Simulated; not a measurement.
Basis-set extrapolation for C$_{4}$H$_{6}$F$_{2}$ (`C/C=C\C(F)F`) (PBE0-D4/def2-TZVP geometry, frozen core). Multiplicity 1, RHF reference.

|  | def2-TZVPP | def2-QZVPP |
| --- | --- | --- |
| HF | -353.971597 | -353.987212 |
| MP2 correlation | -1.155201 | -1.246051 |
| CCSD(T) correlation | -1.235078 | not run |

Energies in hartree. Use E(X) = E(∞) + A·exp(−7.88·√X) for Hartree–Fock and E(X) = E(∞) + B·X^(−2.97) for correlation, with X = 3 and 4, and add CCSD(T) minus MP2 of the smaller set to the MP2 limit.

Question: What is the CCSD(T) energy at the basis-set limit?

Answer: HF limit: -353.987212 + (-0.015615) × 0.13774 = -353.98936. MP2 limit: -1.246051 + (-0.090850) × 0.74074 = -1.31335. Higher-order term: -1.235078 − (-1.155201) = -0.07988. Total: -355.38259 hartree, 461.9 kJ/mol below CCSD(T)/def2-TZVPP.

Wall times of runs on this molecule (12 atoms): PBE0-D4/def2-TZVPP single point, 2.9 s; CCSD(T)/def2-TZVPP single point, 3.1 min. They ran on 4 threads of Intel Xeon Platinum 8259CL. The hosts were shared, so the times are rough. The program was a development build.
